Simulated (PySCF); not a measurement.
# CF (SMILES [C]F): UB2PLYP/cc-pVTZ

Aim: the vertical ionisation energy of CF at UB2PLYP/cc-pVTZ, from 2 runs. 

The results are computed with PySCF 2.14.0.

4 further runs of the same task are left out: 4 set aside as unsound or not needed. Runs told in other sessions of the task aren't counted.

### Step 1. The structure to begin with

The species is CF (2 atoms), meant as a doublet with charge 0. As SMILES, `[C]F`. The coordinates come from a GFN2-xTB relaxation.

Bond lengths: C1–F2 1.274 Å.

### Step 2. A single-point energy at UB2PLYP/cc-pVTZ

File geometry.xyz:

```xyz
2
CF
C      0.000000     0.000000     0.000000
F      0.000000     0.000000     1.274400
```

File calc.py:

```python
from pyscf import gto, dft, mp

molecule = gto.M(
    atom='geometry.xyz',
    max_memory=1860,
    verbose=3,
    basis='cc-pvtz',
    spin=1,
    charge=0,
)

mf = dft.UKS(molecule, xc='0.53*HF + 0.47*B88, 0.73*LYP')
mf.grids.level = 5
mf.conv_tol = 1e-10
mf.kernel()
if not mf.converged:
    mf = mf.newton().run(mf.mo_coeff, mf.mo_occ)

pt = mp.MP2(mf, frozen=2).run()
etot = mf.e_tot + 0.27 * pt.e_corr
print('PT2 part  %.8f' % (0.27 * pt.e_corr))
print(f'total energy: {etot:.8f} hartree')
```

Run with:

```
$ OMP_NUM_THREADS=1 python calc.py
```

Output:

```text
WARN: HOMO -0.0633803396013133 >= LUMO -0.0633803396013155

converged SCF energy = -137.634796409139  <S^2> = 0.75622228  2S+1 = 2.0062126
E(UMP2) = -138.061835047218  E_corr = -0.427038638079183
E(SCS-UMP2) = -138.052673498484  E_corr = -0.417877089345542
PT2 part  -0.11530043
total energy: -137.75009684 hartree
```

Wall time 6.3 s (1 thread of Arm Neoverse V1, shared host); peak memory 0.29 GiB.

### Step 3. The singlet cation, same level

File calc.py:

```python
from pyscf import gto, dft, mp

system = gto.M(
    atom='''
C        0.000000       0.000000       0.000000
F        0.000000       0.000000       1.274400
''',
    max_memory=1860,
    basis='cc-pvtz',
    verbose=3,
    charge=1,
)

mf = dft.RKS(system, xc='0.53*HF + 0.47*B88, 0.73*LYP')
mf.grids.level = 5
mf.conv_tol = 1e-10
mf.kernel()
if not mf.converged:
    mf = mf.newton().run(mf.mo_coeff, mf.mo_occ)

pt = mp.MP2(mf, frozen=2).run()
energy = mf.e_tot + 0.27 * pt.e_corr
print('PT2 part  %.8f' % (0.27 * pt.e_corr))
print('E = %.10f Eh' % energy)
```

Run with:

```
$ OMP_NUM_THREADS=1 python calc.py
```

Output:

```text
converged SCF energy = -137.274959269443
E(RMP2) = -137.725526701566  E_corr = -0.450567432122985
E(SCS-RMP2) = -137.716406829813  E_corr = -0.441447560370825
PT2 part  -0.12165321
E = -137.3966124761 Eh
```

It took 3.6 s on 1 thread of Arm Neoverse V1, shared host; peak memory 0.28 GiB.

### Step 4. Summary of results

At UB2PLYP/cc-pVTZ, 2 core orbitals frozen:

| quantity | value |
| --- | --- |
| doublet CF: total energy | -137.75010 Eh |
| doublet CF: dipole moment (SCF part) | 0.59 D |
| doublet CF: HOMO energy (SCF part's orbitals) (highest over α and β) | -7.93 eV |
| doublet CF: LUMO energy (SCF part's orbitals) (lowest over α and β) | -0.89 eV |
| doublet CF: ⟨S²⟩ | 0.756 |
| singlet cation: total energy | -137.39661 Eh |
| singlet cation: HOMO energy (SCF part's orbitals) | -24.09 eV |
| singlet cation: LUMO energy (SCF part's orbitals) | -11.58 eV |
| singlet cation: HOMO–LUMO gap (SCF part's orbitals) | 12.51 eV |
| vertical ionisation energy (to the singlet cation) | 9.619 eV |

In words: Removing an electron at fixed nuclei costs 9.62 eV (928 kJ/mol).
